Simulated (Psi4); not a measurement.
# CHS (thioformyl radical) at UHSE06/cc-pVDZ-DK (DKH2, density fitting)

Aim: the electrostatic solvation energy at fixed shape (ddPCM, chloroform) of CHS (thioformyl radical) at UHSE06/cc-pVDZ-DK (DKH2, density fitting), from 2 runs. 

The results are computed with Psi4 1.11.

## (1) The structure to begin with

The species is CHS (3 atoms), typed as a doublet with charge 0. As SMILES, `[CH]=S`. Geometry: relaxed at GFN2-xTB.

Bond lengths: C1–S2 1.564 Å, C1–H3 1.076 Å. Angles: S2–C1–H3 129.0°.

## (2) The charge distribution at UHSE06/cc-pVDZ-DK (DKH2, density fitting)

The input, job.inp:

```
memory 1600 mb

molecule {
  0 2
  C     -0.162530     0.369280    -0.045900
  S      1.131220    -0.233320     0.594460
  H     -0.968690    -0.135960    -0.548560
  symmetry c1
}

set basis cc-pVDZ-DK
set reference uks
set scf_type df
set relativistic dkh
set dkh_order 2

result, w = energy("hse06", return_wfn=True)
oeprop(w, "MAYER_INDICES", "WIBERG_LOWDIN_INDICES", title="HSE06")
```

The run is started by

```console
$ psi4 job.inp job.out -n 1
```

job.out, shortened:

```text
[...]
  Running in c1 symmetry.
[...]
  Nuclear repulsion =   38.964786270662806
[...]
  Multiplicity = 2
[...]
  Nalpha       = 12
  Nbeta        = 11
[...]
    Number of basis functions: 37
[...]
   @DF-UKS iter   1:  -437.60385167235211   -1.44756e-01   1.31682e-02 DIIS/ADIIS
[...]
   @DF-UKS iter  11:  -437.74591511559026   -2.14716e-08   4.65254e-07 DIIS
[...]
   @S^2 Observed:                7.562193225E-01
[...]
    Orbital Energies [Eh]
    ---------------------
    Alpha Occupied:
       1A    -89.325373     2A    -10.301089     3A     -8.063039
       4A     -5.949842     5A     -5.948347     6A     -5.945827
       7A     -0.828478     8A     -0.594782     9A     -0.432396
      10A     -0.349120    11A     -0.334729    12A     -0.203521
    Alpha Virtual:
      13A     -0.101388    14A      0.071471    15A      0.140406
      16A      0.364013    17A      0.399064    18A      0.447028
      19A      0.474033    20A      0.496483    21A      0.506554
      22A      0.527707    23A      0.560836    24A      0.562772
      25A      0.613115    26A      0.680048    27A      0.758292
[...]
  @DF-UKS Final Energy:  -437.74591511559026
   => Energetics <=
    Nuclear Repulsion Energy =             38.9647862706628061
    One-Electron Energy =                -680.0152391078224809
    Two-Electron Energy =                 227.3670938334929303
    DFT Exchange-Correlation Energy =     -24.0625561119235343
    Empirical Dispersion Energy =           0.0000000000000000
    VV10 Nonlocal Energy =                  0.0000000000000000
    Total Energy =                       -437.7459151155902646
[...]
 Multipole Moments:
 ------------------------------------------------------------------------------------
     Multipole            Electronic (a.u.)      Nuclear  (a.u.)        Total (a.u.)
 ------------------------------------------------------------------------------------
 L = 1.  Multiply by 2.5417464519 to convert [e a0] to [Debye]
 Dipole X            :          1.5271122           -1.8188300           -0.2917178
 Dipole Y            :         -0.2373609           -0.0661343           -0.3034952
 Dipole Z            :          0.0000000            0.0000000            0.0000000
 Magnitude           :                                                    0.4209615
[...]
```

Run time: 4.8 s. Hardware: 1 thread of Intel Xeon 6975P-C (Granite Rapids), shared host; peak memory 0.3 GiB.

## (3) The charge distribution at UHSE06/cc-pVDZ-DK (DKH2, density fitting, ddPCM chloroform)

The input, chs.xyz:

```xyz
3
CHS
C     -0.162530     0.369280    -0.045900
S      1.131220    -0.233320     0.594460
H     -0.968690    -0.135960    -0.548560
```

The input, calc.py:

```python
import psi4

psi4.set_memory('1600 MB')
psi4.set_num_threads(1)
psi4.set_output_file('output.dat', False)

with open('chs.xyz') as f:
    atoms = ''.join(f.readlines()[2:])
m = psi4.geometry('0 2\n' + atoms + 'symmetry c1')

options = {'basis': 'cc-pVDZ-DK', 'reference': 'uks', 'scf_type': 'df', 'relativistic': 'dkh', 'dkh_order': 2, 'ddx': True, 'ddx_model': 'pcm', 'ddx_solvent': 'chloroform', 'ddx_radii_set': 'bondi'}
psi4.set_options(options)

e_tot, wfn = psi4.energy("hse06", return_wfn=True)
psi4.oeprop(wfn, "MAYER_INDICES", "WIBERG_LOWDIN_INDICES")
print(f'total energy {e_tot:.8f} hartree = {e_tot * 27.211386:.5f} eV')
```

The run is started by

```console
$ python calc.py
```

output.dat, shortened:

```text
[...]
  Running in c1 symmetry.
[...]
  Nuclear repulsion =   38.964786270662806
[...]
  Multiplicity = 2
[...]
  Nalpha       = 12
  Nbeta        = 11
[...]
    Number of basis functions: 37
[...]
   @DF-UKS iter   1:  -437.61468285769860   -1.55540e-01   1.26160e-02 DIIS/ADIIS
[...]
   @DF-UKS iter  10:  -437.74742389103733   -6.96645e-08   7.95529e-07 DIIS
[...]
   @S^2 Observed:                7.560375146E-01
[...]
    Orbital Energies [Eh]
    ---------------------
    Alpha Occupied:
       1A    -89.325365     2A    -10.299979     3A     -8.063058
       4A     -5.949880     5A     -5.948316     6A     -5.945882
       7A     -0.828323     8A     -0.592154     9A     -0.431467
      10A     -0.350004    11A     -0.334545    12A     -0.204250
    Alpha Virtual:
      13A     -0.100460    14A      0.080210    15A      0.144994
      16A      0.364663    17A      0.400763    18A      0.447365
      19A      0.472574    20A      0.495737    21A      0.504637
      22A      0.528764    23A      0.560135    24A      0.562209
      25A      0.613597    26A      0.685054    27A      0.757799
[...]
  @DF-UKS Final Energy:  -437.74742389103733
   => Energetics <=
    Nuclear Repulsion Energy =             38.9647862706628061
    One-Electron Energy =                -680.0408298237523468
    Two-Electron Energy =                 227.3930251776308751
    DFT Exchange-Correlation Energy =     -24.0627482918991156
    Empirical Dispersion Energy =           0.0000000000000000
    VV10 Nonlocal Energy =                  0.0000000000000000
    DD Solvation Energy =                 -0.0016572236795705
    Total Energy =                       -437.7474238910373856
[...]
 Multipole Moments:
 ------------------------------------------------------------------------------------
     Multipole            Electronic (a.u.)      Nuclear  (a.u.)        Total (a.u.)
 ------------------------------------------------------------------------------------
 L = 1.  Multiply by 2.5417464519 to convert [e a0] to [Debye]
 Dipole X            :          1.4681425           -1.8188300           -0.3506875
 Dipole Y            :         -0.2704584           -0.0661343           -0.3365927
 Dipole Z            :          0.0000000            0.0000000            0.0000000
 Magnitude           :                                                    0.4860827
[...]
```

Standard output:

```text
total energy -437.74742389 hartree = -11911.71412 eV
```

It took 6 s on 1 thread of Intel Xeon 6975P-C (Granite Rapids), shared host; peak memory 0.31 GiB.

## (4) Results

Level: UHSE06/cc-pVDZ-DK (DKH2, density fitting).

| quantity | value |
| --- | --- |
| gas phase: total energy | -437.74592 Eh |
| gas phase: dipole moment | 1.07 D |
| gas phase: HOMO energy (highest over α and β) | -5.54 eV |
| gas phase: LUMO energy (lowest over α and β) | -2.76 eV |
| gas phase: ⟨S²⟩ | 0.756 |
| ddPCM, chloroform: total energy | -437.74742 Eh |
| ddPCM, chloroform: dipole moment | 1.24 D |
| ddPCM, chloroform: HOMO energy (highest over α and β) | -5.56 eV |
| ddPCM, chloroform: LUMO energy (lowest over α and β) | -2.73 eV |
| ddPCM, chloroform: solvent term in the energy | -4.4 kJ/mol |
| ddPCM, chloroform: ⟨S²⟩ | 0.756 |
| energy change from gas to solvent at fixed shape | -0.041 eV |

What this shows: The solvent model (ddPCM, chloroform) lowers the energy by 0.04 eV (−4.0 kJ/mol) at the same shape. It holds the electrostatic part alone, without cavity or dispersion terms.
